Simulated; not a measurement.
**Molecular dynamics of C$_{2}$H$_{4}$N**

Input file:

```yaml
crystal:
  periodic: [false, false, false]
  atoms:
    - { symbol: H, position_ang: [-0.3026, -0.3816, 0.3495] }
    - { symbol: C, position_ang: [0.887, -0.078, -0.3006] }
    - { symbol: C, position_ang: [1.8956, 0.1778, -0.8837] }
    - { symbol: "N", position_ang: [-1.5457, -0.3635, 0.8465] }
    - { symbol: H, position_ang: [2.8052, 0.4128, -1.3627] }
    - { symbol: H, position_ang: [-2.1429, -0.2981, 0.0245] }
    - { symbol: H, position_ang: [-1.5965, 0.5306, 1.3265] }
magnetization:
  spin_polarized: true
  initial_magnetization: 1
basis:
  gaussian: { orbitals: def2-SVP }
hamiltonian:
  xc: lda
md:
  timestep: 0.5
  n_steps: 150
  ensemble: nve
  temperature: 100.0
  initial_velocities: maxwell_boltzmann
  seed: 252056
```

Launched with:

```bash
$ dft run input.yaml --threads 1 --pin off --max-ram 2048MiB --backend cpu --events-out ev --progress --plain --runs-dir out
```

It starts from a rough guess of a transition structure, not a stationary point.

Output, in part (one step line in 3, the closing report, with atoms numbered from 0):

```
md step     0: t =     0.00 fs  T =   100.0 K  F+E_penalty+E_count = -3588.35766023 eV  E_kin = 0.064630 eV  conserved = -3588.29303023 eV  (60 SCF iters)
md step     3: t =     1.50 fs  T =   172.8 K  F+E_penalty+E_count = -3588.40527203 eV  E_kin = 0.111658 eV  conserved = -3588.29361392 eV  (34 SCF iters)
md step     6: t =     3.00 fs  T =   331.4 K  F+E_penalty+E_count = -3588.50828403 eV  E_kin = 0.214191 eV  conserved = -3588.29409311 eV  (33 SCF iters)
md step     9: t =     4.50 fs  T =   468.8 K  F+E_penalty+E_count = -3588.59754669 eV  E_kin = 0.303002 eV  conserved = -3588.29454504 eV  (34 SCF iters)
md step    12: t =     6.00 fs  T =   481.9 K  F+E_penalty+E_count = -3588.60751831 eV  E_kin = 0.311464 eV  conserved = -3588.29605423 eV  (34 SCF iters)
md step    15: t =     7.50 fs  T =   229.1 K  F+E_penalty+E_count = -3588.44164447 eV  E_kin = 0.148060 eV  conserved = -3588.29358482 eV  (33 SCF iters)
md step    18: t =     9.00 fs  T =   221.5 K  F+E_penalty+E_count = -3588.43604370 eV  E_kin = 0.143141 eV  conserved = -3588.29290304 eV  (31 SCF iters)
md step    21: t =    10.50 fs  T =   529.4 K  F+E_penalty+E_count = -3588.63910038 eV  E_kin = 0.342123 eV  conserved = -3588.29697731 eV  (32 SCF iters)
md step    24: t =    12.00 fs  T =   443.0 K  F+E_penalty+E_count = -3588.58180917 eV  E_kin = 0.286288 eV  conserved = -3588.29552166 eV  (33 SCF iters)
md step    27: t =    13.50 fs  T =   123.8 K  F+E_penalty+E_count = -3588.37296166 eV  E_kin = 0.079998 eV  conserved = -3588.29296361 eV  (34 SCF iters)
md step    30: t =    15.00 fs  T =    59.1 K  F+E_penalty+E_count = -3588.33076384 eV  E_kin = 0.038173 eV  conserved = -3588.29259068 eV  (35 SCF iters)
md step    33: t =    16.50 fs  T =   329.6 K  F+E_penalty+E_count = -3588.50746469 eV  E_kin = 0.212990 eV  conserved = -3588.29447498 eV  (34 SCF iters)
md step    36: t =    18.00 fs  T =   564.0 K  F+E_penalty+E_count = -3588.66091511 eV  E_kin = 0.364529 eV  conserved = -3588.29638651 eV  (33 SCF iters)
md step    39: t =    19.50 fs  T =   409.6 K  F+E_penalty+E_count = -3588.56021670 eV  E_kin = 0.264696 eV  conserved = -3588.29552116 eV  (32 SCF iters)
md step    42: t =    21.00 fs  T =   137.8 K  F+E_penalty+E_count = -3588.38090628 eV  E_kin = 0.089068 eV  conserved = -3588.29183834 eV  (32 SCF iters)
md step    45: t =    22.50 fs  T =   316.6 K  F+E_penalty+E_count = -3588.49960123 eV  E_kin = 0.204591 eV  conserved = -3588.29501045 eV  (32 SCF iters)
md step    48: t =    24.00 fs  T =   484.1 K  F+E_penalty+E_count = -3588.60849606 eV  E_kin = 0.312860 eV  conserved = -3588.29563559 eV  (33 SCF iters)
md step    51: t =    25.50 fs  T =   389.3 K  F+E_penalty+E_count = -3588.54621722 eV  E_kin = 0.251600 eV  conserved = -3588.29461728 eV  (33 SCF iters)
md step    54: t =    27.00 fs  T =   195.0 K  F+E_penalty+E_count = -3588.41974628 eV  E_kin = 0.126043 eV  conserved = -3588.29370363 eV  (33 SCF iters)
md step    57: t =    28.50 fs  T =   104.4 K  F+E_penalty+E_count = -3588.36043622 eV  E_kin = 0.067501 eV  conserved = -3588.29293541 eV  (33 SCF iters)
md step    60: t =    30.00 fs  T =   259.2 K  F+E_penalty+E_count = -3588.46113237 eV  E_kin = 0.167522 eV  conserved = -3588.29361066 eV  (34 SCF iters)
md step    63: t =    31.50 fs  T =   521.2 K  F+E_penalty+E_count = -3588.63221832 eV  E_kin = 0.336831 eV  conserved = -3588.29538756 eV  (34 SCF iters)
md step    66: t =    33.00 fs  T =   538.0 K  F+E_penalty+E_count = -3588.64439401 eV  E_kin = 0.347677 eV  conserved = -3588.29671692 eV  (34 SCF iters)
md step    69: t =    34.50 fs  T =   196.4 K  F+E_penalty+E_count = -3588.41963362 eV  E_kin = 0.126945 eV  conserved = -3588.29268829 eV  (34 SCF iters)
md step    72: t =    36.00 fs  T =   208.6 K  F+E_penalty+E_count = -3588.42806755 eV  E_kin = 0.134801 eV  conserved = -3588.29326630 eV  (33 SCF iters)
md step    75: t =    37.50 fs  T =   499.7 K  F+E_penalty+E_count = -3588.61956721 eV  E_kin = 0.322984 eV  conserved = -3588.29658315 eV  (33 SCF iters)
md step    78: t =    39.00 fs  T =   435.6 K  F+E_penalty+E_count = -3588.57656213 eV  E_kin = 0.281507 eV  conserved = -3588.29505470 eV  (34 SCF iters)
md step    81: t =    40.50 fs  T =   192.4 K  F+E_penalty+E_count = -3588.41779427 eV  E_kin = 0.124362 eV  conserved = -3588.29343242 eV  (34 SCF iters)
md step    84: t =    42.00 fs  T =    98.3 K  F+E_penalty+E_count = -3588.35646895 eV  E_kin = 0.063546 eV  conserved = -3588.29292275 eV  (35 SCF iters)
md step    87: t =    43.50 fs  T =   264.4 K  F+E_penalty+E_count = -3588.46455160 eV  E_kin = 0.170883 eV  conserved = -3588.29366871 eV  (33 SCF iters)
md step    90: t =    45.00 fs  T =   525.8 K  F+E_penalty+E_count = -3588.63553555 eV  E_kin = 0.339807 eV  conserved = -3588.29572835 eV  (34 SCF iters)
md step    93: t =    46.50 fs  T =   494.7 K  F+E_penalty+E_count = -3588.61644785 eV  E_kin = 0.319697 eV  conserved = -3588.29675089 eV  (33 SCF iters)
md step    96: t =    48.00 fs  T =   189.3 K  F+E_penalty+E_count = -3588.41387685 eV  E_kin = 0.122370 eV  conserved = -3588.29150661 eV  (31 SCF iters)
md step    99: t =    49.50 fs  T =   386.6 K  F+E_penalty+E_count = -3588.54531799 eV  E_kin = 0.249867 eV  conserved = -3588.29545080 eV  (32 SCF iters)
md step   102: t =    51.00 fs  T =   566.3 K  F+E_penalty+E_count = -3588.66212364 eV  E_kin = 0.365986 eV  conserved = -3588.29613781 eV  (32 SCF iters)
md step   105: t =    52.50 fs  T =   404.9 K  F+E_penalty+E_count = -3588.55602731 eV  E_kin = 0.261671 eV  conserved = -3588.29435613 eV  (33 SCF iters)
md step   108: t =    54.00 fs  T =   184.2 K  F+E_penalty+E_count = -3588.41246724 eV  E_kin = 0.119068 eV  conserved = -3588.29339944 eV  (34 SCF iters)
md step   111: t =    55.50 fs  T =   110.3 K  F+E_penalty+E_count = -3588.36424493 eV  E_kin = 0.071269 eV  conserved = -3588.29297569 eV  (34 SCF iters)
md step   114: t =    57.00 fs  T =   267.3 K  F+E_penalty+E_count = -3588.46631976 eV  E_kin = 0.172775 eV  conserved = -3588.29354522 eV  (34 SCF iters)
md step   117: t =    58.50 fs  T =   520.9 K  F+E_penalty+E_count = -3588.63219293 eV  E_kin = 0.336635 eV  conserved = -3588.29555744 eV  (34 SCF iters)
md step   120: t =    60.00 fs  T =   499.1 K  F+E_penalty+E_count = -3588.61927026 eV  E_kin = 0.322571 eV  conserved = -3588.29669975 eV  (32 SCF iters)
md step   123: t =    61.50 fs  T =   175.1 K  F+E_penalty+E_count = -3588.40498343 eV  E_kin = 0.113189 eV  conserved = -3588.29179472 eV  (31 SCF iters)
md step   126: t =    63.00 fs  T =   338.2 K  F+E_penalty+E_count = -3588.51325129 eV  E_kin = 0.218550 eV  conserved = -3588.29470163 eV  (31 SCF iters)
md step   129: t =    64.50 fs  T =   582.6 K  F+E_penalty+E_count = -3588.67339462 eV  E_kin = 0.376521 eV  conserved = -3588.29687386 eV  (32 SCF iters)
md step   132: t =    66.00 fs  T =   392.5 K  F+E_penalty+E_count = -3588.54800177 eV  E_kin = 0.253653 eV  conserved = -3588.29434852 eV  (34 SCF iters)
md step   135: t =    67.50 fs  T =   150.0 K  F+E_penalty+E_count = -3588.38993374 eV  E_kin = 0.096943 eV  conserved = -3588.29299086 eV  (61 SCF iters)
md step   138: t =    69.00 fs  T =   130.4 K  F+E_penalty+E_count = -3588.37771393 eV  E_kin = 0.084281 eV  conserved = -3588.29343248 eV  (34 SCF iters)
md step   141: t =    70.50 fs  T =   279.3 K  F+E_penalty+E_count = -3588.47440924 eV  E_kin = 0.180514 eV  conserved = -3588.29389497 eV  (34 SCF iters)
md step   144: t =    72.00 fs  T =   476.6 K  F+E_penalty+E_count = -3588.60297548 eV  E_kin = 0.308025 eV  conserved = -3588.29495064 eV  (34 SCF iters)
md step   147: t =    73.50 fs  T =   506.7 K  F+E_penalty+E_count = -3588.62370270 eV  E_kin = 0.327493 eV  conserved = -3588.29620959 eV  (33 SCF iters)
md step   150: t =    75.00 fs  T =   259.7 K  F+E_penalty+E_count = -3588.46079593 eV  E_kin = 0.167869 eV  conserved = -3588.29292722 eV  (59 SCF iters)
Total energy: -3588.46082259 eV, -131.8735028840 hartree
Atom 0 at     0.005441    -0.545570     0.187970 Å, force    -2.340050    -1.094399     1.511095 eV/Å
Atom 1 at     0.873735    -0.210983    -0.280134 Å, force     6.353782     2.746863    -3.745466 eV/Å
Atom 2 at     1.892719     0.256265    -0.882437 Å, force    -3.130307    -1.512491     1.708776 eV/Å
Atom 3 at    -1.553416    -0.331949     0.842938 Å, force    -0.432833     0.582132     0.119511 eV/Å
Atom 4 at     2.781493     0.589186    -1.455740 Å, force    -0.610261    -0.198615     0.480728 eV/Å
Atom 5 at    -2.141812    -0.139700    -0.017707 Å, force     0.255268     0.134286     0.559669 eV/Å
Atom 6 at    -1.582313     0.570966     1.413854 Å, force    -0.095600    -0.657776    -0.634314 eV/Å
Dipole moment:    -0.247273     0.332332    -0.077104 e Å
```

All steps were run. The conserved energy stayed within 0.59 meV per atom of its start (net change 0.015 meV per atom), so the integration is sound. The system heated up, since it started high on the potential surface and ran downhill. A run of 0.075 ps of so small a system gives no equilibrium averages.

The step under study would form H1–N4 and break H1–C2. These pairs go: H1–N4 1.34 → 1.70 Å, H1–C2 1.39 → 1.04 Å. In the last frame they stand as before the step (other bonds may differ from the relaxed reactants and products). It ends as C2H2 + H2N. Pairs count as bonded within 1.25 times the sum of covalent radii (0.12 Å more for H–H).

Last frame:

```xyz
7
Properties=species:S:1:pos:R:3
H 0.005 -0.546 0.188
C 0.874 -0.211 -0.280
C 1.893 0.256 -0.882
N -1.553 -0.332 0.843
H 2.781 0.589 -1.456
H -2.142 -0.140 -0.018
H -1.582 0.571 1.414
```

Run time: 2.2 min on 1 CPU thread of a shared host.
